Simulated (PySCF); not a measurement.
# quartet C2H3O at 6 levels

Aim: a comparison of 6 runs (UHF/STO-3G, UHF/3-21G, U-wB97M-V/def2-TZVP, U-wB97X/def2-TZVP, UB2PLYP/def2-TZVP, USCS-MP2/def2-TZVP) of quartet C2H3O. The job is set up through a Python script.

The results are computed with PySCF 2.14.0.

3 further runs of the same task are left out: 3 set aside as unsound or not needed. Runs told in other sessions of the task aren't counted.

## 1. The system as given

C2H3O has 6 atoms, charge 0, and is taken as a quartet. SMILES of the parent species: `C[C]=O`. The coordinates come from a PBE0-D4/def2-TZVP relaxation. That shape belongs to the parent species and isn't relaxed for this state.

Bond lengths: C1–C2 1.497 Å, C2–O3 1.175 Å, C1–H4 1.091 Å, C1–H5 1.094 Å, C1–H6 1.092 Å. Angles: C1–C2–O3 129.3°, C2–C1–H4 108.7°, C2–C1–H5 111.4°, C2–C1–H6 108.4°, H4–C1–H5 110.6°, H4–C1–H6 107.1°, H5–C1–H6 110.5°.

## 2. A single-point energy at UHF/STO-3G (run 1)

Input file calc.py:

```python
from pyscf import gto

mol = gto.Mole()
mol.atom = '''
C   -0.150600   0.360900  -0.246200
C   -0.095300  -0.937800   0.496900
O    0.811800  -1.439800   1.050900
H   -0.929700   0.983800   0.196900
H    0.814100   0.875700  -0.222400
H   -0.450200   0.157100  -1.276100
'''
mol.charge = 0
mol.max_memory = 1860
mol.verbose = 4
mol.basis = 'sto-3g'
mol.spin = 3
mol.build()

hf = mol.UHF()
hf.conv_tol = 1e-10
hf.kernel()
if not hf.converged:
    hf = hf.newton().run(hf.mo_coeff, hf.mo_occ)

energy = hf.e_tot
print(f'total energy: {energy:.8f} hartree')
```

Launch:

```bash
$ OMP_NUM_THREADS=1 python calc.py
```

Output:

```text
PySCF version 2.14.0

[... 41 lines left out ...]
WARN: HOMO 0.148687226121345 >= LUMO -0.386497286085268
[... 78 lines left out ...]
converged SCF energy = -150.164266927954  <S^2> = 3.7547278  2S+1 = 4.0023632
total energy: -150.16426693 hartree
```

It took 1.7 s on 1 thread of Intel Xeon Platinum 8175M at 2.50GHz (Skylake/Cascade Lake), shared host; peak memory 0.12 GiB.

## 3. The energy at UHF/3-21G (run 2)

Input file job.py:

```python
from pyscf import gto, scf

molecule = gto.M(
    atom='''
C     -0.284593     0.682002    -0.465251
C     -0.180091    -1.772185     0.939005
O      1.534080    -2.720828     1.985913
H     -1.756878     1.859113     0.372087
H      1.538426     1.654833    -0.420275
H     -0.850755     0.296876    -2.411480
''',
    max_memory=1860,
    verbose=3,
    unit='bohr',
    basis='3-21g',
    spin=3,
    charge=0,
)

mf = scf.UHF(molecule)
mf.conv_tol = 1e-10
mf.kernel()
if not mf.converged:
    mf = mf.newton().run(mf.mo_coeff, mf.mo_occ)

e_tot = mf.e_tot
print(f'total energy: {e_tot:.8f} hartree')
```

Launch:

```bash
$ OMP_NUM_THREADS=1 python job.py
```

Output:

```text
WARN: HOMO 0.0550831237043803 >= LUMO -0.432180472097609

converged SCF energy = -151.266166308412  <S^2> = 3.7594994  2S+1 = 4.0047469
total energy: -151.26616631 hartree
```

Wall time 1.5 s (1 thread of Intel Xeon Platinum 8175M at 2.50GHz (Skylake/Cascade Lake), shared host); peak memory 0.1 GiB.

Runs 3 to 4 aren't shown in full; the table further down has their settings and results.

## 4. The energy at UB2PLYP/def2-TZVP (run 5)

Input file run.py:

```python
from pyscf import gto, dft, mp

molecule = gto.M(
    atom=[
    ('C', (-0.150600, 0.360900, -0.246200)),
    ('C', (-0.095300, -0.937800, 0.496900)),
    ('O', (0.811800, -1.439800, 1.050900)),
    ('H', (-0.929700, 0.983800, 0.196900)),
    ('H', (0.814100, 0.875700, -0.222400)),
    ('H', (-0.450200, 0.157100, -1.276100)),
],
    verbose=3,
    max_memory=1860,
    spin=3,
    basis='def2-tzvp',
)

ks = dft.UKS(molecule, xc='0.53*HF + 0.47*B88, 0.73*LYP')
ks.grids.level = 5
ks.conv_tol = 1e-10
ks.kernel()
if not ks.converged:
    ks = ks.newton().run(ks.mo_coeff, ks.mo_occ)

pt = mp.MP2(ks, frozen=3).run()
e_final = ks.e_tot + 0.27 * pt.e_corr
print('PT2 part  %.8f' % (0.27 * pt.e_corr))
print('E = %.10f Eh' % e_final)
```

Launch:

```bash
$ OMP_NUM_THREADS=1 python run.py
```

Output:

```text
WARN: HOMO -0.0322067105737602 >= LUMO -0.433202605723347

WARN: HOMO -0.0937178483447489 >= LUMO -0.182810792330162

WARN: HOMO -0.164580682343853 >= LUMO -0.236525539827795

WARN: HOMO -0.188521114811639 >= LUMO -0.190060467665518

converged SCF energy = -152.730361182101  <S^2> = 3.7601932  2S+1 = 4.0050934
E(UMP2) = -153.278332770765  E_corr = -0.547971588664876
E(SCS-UMP2) = -153.268824971992  E_corr = -0.538463789891159
PT2 part  -0.14795233
E = -152.8783135110 Eh
```

Wall time 66 s (1 thread of Intel Xeon Platinum 8175M at 2.50GHz (Skylake/Cascade Lake), shared host); peak memory 0.6 GiB.

## 5. A single-point energy at USCS-MP2/def2-TZVP (run 6)

Input file geometry.xyz:

```xyz
6

C     -0.150600     0.360900    -0.246200
C     -0.095300    -0.937800     0.496900
O      0.811800    -1.439800     1.050900
H     -0.929700     0.983800     0.196900
H      0.814100     0.875700    -0.222400
H     -0.450200     0.157100    -1.276100
```

Input file run.py:

```python
from pyscf import gto, scf, mp

mol = gto.M(
    atom='geometry.xyz',
    max_memory=1860,
    verbose=3,
    spin=3,
    basis='def2-tzvp',
)

mf = scf.UHF(mol)
mf.conv_tol = 1e-10
mf.kernel()
if not mf.converged:
    mf = mf.newton().run(mf.mo_coeff, mf.mo_occ)

pt = mp.MP2(mf, frozen=3).run()
etot = mf.e_tot + 1.2 * pt.e_corr_os + pt.e_corr_ss / 3
print('E = %.10f Eh' % etot)
```

Launch:

```bash
$ OMP_NUM_THREADS=1 python run.py
```

Output:

```text
WARN: HOMO 0.0377050806700048 >= LUMO -0.43780118521542

converged SCF energy = -152.184497305776  <S^2> = 3.7671913  2S+1 = 4.0085864
E(UMP2) = -152.633062569255  E_corr = -0.448565263478521
E(SCS-UMP2) = -152.626879035702  E_corr = -0.442381729925985
E = -152.6268790357 Eh
```

It took 14 s on 1 thread of Intel Xeon Platinum 8175M at 2.50GHz (Skylake/Cascade Lake), shared host; peak memory 0.32 GiB.

## 6. Overview of the runs

| run | level | integration grid | nlc grid | energy (Eh) | dipole moment (D) of the reference | HOMO energy (eV) | LUMO energy (eV) | wall time |
| --- | --- | --- | --- | --- | --- | --- | --- | --- |
| 1 | UHF/STO-3G | – | – | -150.164267 | 0.71 | -5.74 | 4.15 | 1.7 s |
| 2 | UHF/3-21G | – | – | -151.266166 | 1.26 | -7.81 | 0.18 | 1.5 s |
| 3 | U-wB97M-V/def2-TZVP | 5 | 1 | -152.938636 | 1.32 | -5.99 | -4.59 | 4.9 min |
| 4 | U-wB97X/def2-TZVP | 5 | – | -152.962410 | 1.33 | -6.18 | -4.56 | 2.3 min |
| 5 | UB2PLYP/def2-TZVP | 5 | – | -152.878314 | 1.15 | -5.27 | -4.56 | 66 s |
| 6 | USCS-MP2/def2-TZVP | – | – | -152.626879 | 1.01 | -7.89 | -0.34 | 14 s |

## 7. Summary of results

| quantity | value |
| --- | --- |
| run 6: total energy | -152.62688 Eh |
| run 6: dipole moment (Hartree–Fock density) | 1.01 D |
| run 6: HOMO energy (Hartree–Fock orbitals) (highest over α and β) | -7.89 eV |
| run 6: LUMO energy (Hartree–Fock orbitals) (lowest over α and β) | -0.34 eV |
| run 6: correlation energy (3 core orbitals frozen) | -442.4 mEh |
| run 6: ⟨S²⟩ of the reference determinant | 3.767 |

Over runs 1, 2, 3, 4, 5 the dipole moment (its size) runs from 0.71 D (UHF/STO-3G) to 1.33 D (U-wB97X/def2-TZVP). The two ends differ in method and basis. Totals of different functionals can't be ranked against each other. In run 1 the basis is minimal, so the values are rough. All runs together took 8.6 min, the longest 4.9 min.
